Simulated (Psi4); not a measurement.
**PBE/cc-pVDZ run of C4H8O (ethyl vinyl ether)**

What is the energy change on altering one bond length of C4H8O (ethyl vinyl ether) at PBE/cc-pVDZ? 

Program for the calculation: Psi4 1.11.

## 1. The system as given

The species is C4H8O (13 atoms), typed as a singlet with charge 0. As SMILES, `C=COCC`. The coordinates come from a PBE0-D4/def2-TZVP relaxation.

Bond lengths: C1–C2 1.330 Å, C2–O3 1.343 Å, O3–C4 1.415 Å, C4–C5 1.506 Å, C1–H6 1.081 Å, C1–H7 1.081 Å, C2–H8 1.085 Å, C4–H9 1.098 Å, C4–H10 1.097 Å, C5–H11 1.091 Å, C5–H12 1.092 Å, C5–H13 1.092 Å. Some angles: C1–C2–O3 128.2°, C2–O3–C4 116.8°, O3–C4–C5 108.2°, C1–C2–H8 121.6°, O3–C2–H8 110.2°, C2–C1–H6 118.6°, C2–C1–H7 123.6°, O3–C4–H9 109.3°, O3–C4–H10 109.3°, C5–C4–H9 111.2°.

## 2. Energy and gradient at PBE/cc-pVDZ

c4h8o.json reads:

```json
{
  "schema_name": "qcschema_input",
  "schema_version": 1,
  "molecule": {
    "schema_name": "qcschema_molecule",
    "schema_version": 2,
    "symbols": ["C", "C", "O", "C", "C", "H", "H", "H", "H", "H", "H", "H", "H"],
    "geometry": [-2.8041646, -0.03155843, 3.11578043, -1.53256789, -1.89067099, 1.99914127, 0.15061117, -1.72475303, 0.10658055, 0.65951442, 0.72300922, -0.84225093, 2.58004308, 0.48584859, -2.92813063, -4.09711521, -0.50039948, 4.62586058, -2.61840452, 1.93621339, 2.59894034, -1.76651598, -3.84653753, 2.56870472, -1.10284417, 1.56752782, -1.53672528, 1.36627199, 1.92015072, 0.69655305, 4.32841769, -0.34903242, -2.22061717, 1.86100229, -0.70335606, -4.45238372, 3.01430214, 2.34798471, -3.70367423],
    "molecular_charge": 0,
    "molecular_multiplicity": 1,
    "fix_symmetry": "c1"
  },
  "driver": "gradient",
  "model": {
    "method": "pbe",
    "basis": "cc-pVDZ"
  },
  "keywords": {
    "puream": true,
    "e_convergence": 1e-09,
    "d_convergence": 1e-08,
    "scf_type": "pk",
    "dft_radial_points": 99,
    "dft_spherical_points": 590,
    "scf_properties": ["LOWDIN_CHARGES", "MULLIKEN_CHARGES", "WIBERG_LOWDIN_INDICES"]
  }
}
```

Run with:

```
$ psi4 --qcschema c4h8o.json -n 1 --memory 1600MB
```

stdout:

```text
Psi4 1.11 release

gradient() will perform analytic gradient computation.

   => Loading Basis Set <=

    Name: CC-PVDZ
    Role: ORBITAL
    Keyword: BASIS

         ---------------------------------------------------------
                                   SCF
                              RKS Reference
                        1 Threads,   1525 MiB Core
         ---------------------------------------------------------

  ==> Geometry <==

    Molecular point group: c1
    Full point group: C1

    Geometry (in Bohr), charge = 0, multiplicity = 1:

[... 86 lines left out ...]
    Weights Tolerance      =       1.00E-15
[... 51 lines left out ...]
   @RKS iter   2:  -231.14758684955450    4.57466e-01   1.15352e-02 ADIIS/DIIS
[... 3 lines left out ...]
   @RKS iter   6:  -232.13753970922875   -5.02742e-04   8.73835e-05 DIIS
[... 3 lines left out ...]
   @RKS iter  10:  -232.13758298378434   -8.14345e-09   2.45467e-07 DIIS
[... 3 lines left out ...]
  Energy and wave function converged.
[... 38 lines left out ...]
    One-Electron Energy =                -665.3793742584648498
[... 3 lines left out ...]
    VV10 Nonlocal Energy =                  0.0000000000000000
[... 17 lines left out ...]
 Dipole Z            :          1.4038095           -1.6099315           -0.2061220
[... 138 lines left out ...]
    XC_GGA_C_PBE:  1.00E-12
    XC_GGA_X_PBE:  1.00E-15

   => Molecular Quadrature <=

    Radial Scheme          =       TREUTLER
    Pruning Scheme         =           NONE
    Nuclear Scheme         =       TREUTLER

    Blocking Scheme        =         OCTREE
    BS radius alpha        =              1
    Pruning alpha          =              1
    Radial Points          =             99
    Spherical Points       =            590
    Total Points           =         710362
    Total Blocks           =           4987
    Max Points             =            256
    Max Functions          =            110
    Weights Tolerance      =       1.00E-15

  -Total Gradient:
     Atom            X                  Y                   Z
    ------   -----------------  -----------------  -----------------
       1        0.006341259339    -0.008153509321    -0.005766794057
       2       -0.002511206431     0.005240659289     0.001905846497
       3       -0.008441807139     0.012173844470     0.007432879976
[... 9 lines of this table left out ...]
      13       -0.002470528406    -0.009346158094     0.004221234926

	total time  =         14 seconds =       0.23 minutes

    Psi4 run time: 0:00:58.43
```

Wall time 59 s (1 thread of Intel Xeon Platinum 8488C (Sapphire Rapids), shared host); peak memory 0.6 GiB.

## 3. The distorted shape at the same level

run.py reads:

```python
import psi4

psi4.set_memory(1600000000)
psi4.set_num_threads(1)
psi4.set_output_file('c4h8o.out', False)

m = psi4.geometry("""
0 1
C     -1.498648    -0.172932     1.689835
C     -0.825748    -1.156732     1.098935
O      0.064952    -1.068932     0.097435
C      0.334252     0.226368    -0.404665
C      1.350552     0.100868    -1.508465
H     -2.182848    -0.421032     2.488935
H     -1.385600     1.024600     1.375300
H     -0.949548    -2.191732     1.400335
H     -0.598348     0.673268    -0.772165
H      0.708252     0.859868     0.409635
H      2.275752    -0.340932    -1.134065
H      0.970052    -0.528432    -2.315065
H      1.580352     1.086268    -1.918865
symmetry c1
""")

psi4.set_options({
    'basis': 'cc-pVDZ',
    'puream': True,
    'e_convergence': 1e-09,
    'd_convergence': 1e-08,
    'scf_type': 'pk',
    'dft_radial_points': 99,
    'dft_spherical_points': 590,
})

energy_value, wavefunction = psi4.gradient('pbe', molecule=m, return_wfn=True)
psi4.oeprop(wavefunction, 'WIBERG_LOWDIN_INDICES', 'MULLIKEN_CHARGES', 'LOWDIN_CHARGES')
print('gradient / Eh bohr^-1')
print(energy_value.np.round(6))
print(f'energy = {wavefunction.energy():.10f} Eh')
```

Run with:

```
$ python run.py
```

c4h8o.out:

```text
Psi4 1.11 release

gradient() will perform analytic gradient computation.

   => Loading Basis Set <=

    Name: CC-PVDZ
    Role: ORBITAL
    Keyword: BASIS

         ---------------------------------------------------------
                                   SCF
                              RKS Reference
                        1 Threads,   1525 MiB Core
         ---------------------------------------------------------

  ==> Geometry <==

    Molecular point group: c1
    Full point group: C1

    Geometry (in Angstrom), charge = 0, multiplicity = 1:

[... 86 lines left out ...]
    Weights Tolerance      =       1.00E-15
[... 51 lines left out ...]
   @RKS iter   2:  -231.11073784063024    4.87747e-01   1.16292e-02 DIIS/ADIIS
[... 3 lines left out ...]
   @RKS iter   6:  -232.12748070164690   -3.51410e-04   9.41590e-05 DIIS
[... 3 lines left out ...]
   @RKS iter  10:  -232.12752908078534   -9.79895e-09   2.57224e-07 DIIS
[... 30 lines left out ...]
    Final Occupation by Irrep:
[... 11 lines left out ...]
    Two-Electron Energy =                 288.0325707931604029
[... 3 lines left out ...]
    Total Energy =                       -232.1275290812115486
[... 108 lines left out ...]
    Weights Tolerance      =       1.00E-15
[... 48 lines left out ...]
    1     0.96339419696877     0.91919587750864     0.08731038842801     0.01600110244157     0.01607301720945
    2     0.10518966836161     0.07298004111623     0.93706679420972     0.01265001312610     0.01267763887214
    3     0.01650034068660     0.00925063639038     0.04204133220935     0.04200042657156     0.04200534674240
[... 9 lines of this table left out ...]
   13     0.00009984696198     0.00020128203038     0.00048837334903     0.00306496836210     0.00305949827802

                11                  12                  13

    1     0.00068332605568     0.00068575388995     0.00040875530763
    2     0.00104929084577     0.00105093756271     0.00226876736154
    3     0.00751911667836     0.00753201712175     0.01291759921502
[... 9 lines of this table left out ...]
   13     0.03947724668143     0.03947184624179     0.00000000000000

  Atomic Valences:

 #  #
 Irrep: 1
      1:    4.217229865509893
      2:    4.712636588164853
      3:    3.058394680290069
      4:    4.533144036173873
      5:    4.177274948456580
      6:    1.124731586815882
      7:    1.079107693901432
      8:    1.110032697667773
      9:    1.126517674614596
     10:    1.126651430820407
     11:    1.117989239388149
     12:    1.117980549214017
     13:    1.113799210167188
```

Standard output:

```text
gradient / Eh bohr^-1
[[ 1.9100e-04 -7.4950e-02  1.1611e-02]
 [-3.8200e-03  1.1390e-03  4.0060e-03]
 [-8.7610e-03  1.2452e-02  7.7430e-03]
 [-3.3590e-03  3.0000e-06  3.8360e-03]
 [ 2.5540e-03 -4.9200e-04 -2.7440e-03]
 [ 8.0290e-03 -4.3900e-04 -8.8140e-03]
 [ 6.4170e-03  6.2106e-02 -1.6916e-02]
 [ 1.3180e-03  1.1191e-02 -3.2090e-03]
 [ 9.1550e-03 -5.3400e-03  3.4200e-03]
 [-3.3690e-03 -7.1480e-03 -7.9310e-03]
 [-9.3480e-03  4.5110e-03 -3.3660e-03]
 [ 3.4290e-03  6.3270e-03  8.1780e-03]
 [-2.4350e-03 -9.3560e-03  4.1830e-03]]
energy = -232.1275290812 Eh
```

It took 56 s on 1 thread of Intel Xeon Platinum 8488C (Sapphire Rapids), shared host; peak memory 0.6 GiB.

## 4. Outcome

At PBE/cc-pVDZ:

| quantity | value |
| --- | --- |
| first shape: total energy | -232.13758 Eh |
| first shape: dipole moment | 0.96 D |
| first shape: HOMO energy | -5.22 eV |
| first shape: LUMO energy | 0.26 eV |
| first shape: HOMO–LUMO gap | 5.49 eV |
| first shape: largest force on an atom | 0.852 eV/Å |
| distorted shape: total energy | -232.12753 Eh |
| distorted shape: dipole moment | 0.89 D |
| distorted shape: HOMO energy | -5.24 eV |
| distorted shape: LUMO energy | 0.26 eV |
| distorted shape: HOMO–LUMO gap | 5.50 eV |
| distorted shape: largest force on an atom | 3.900 eV/Å |
| energy change with the C1–H7 bond stretched from 1.081 to 1.243 Å | 0.274 eV |

With the C1–H7 bond stretched from 1.081 to 1.243 Å the energy rises by 0.27 eV (26.4 kJ/mol). The first shape isn't relaxed at this level, so the change isn't measured from a minimum. The largest force (first shape) is 0.85 eV/Å: the shape isn't a stationary point for this species at this level.
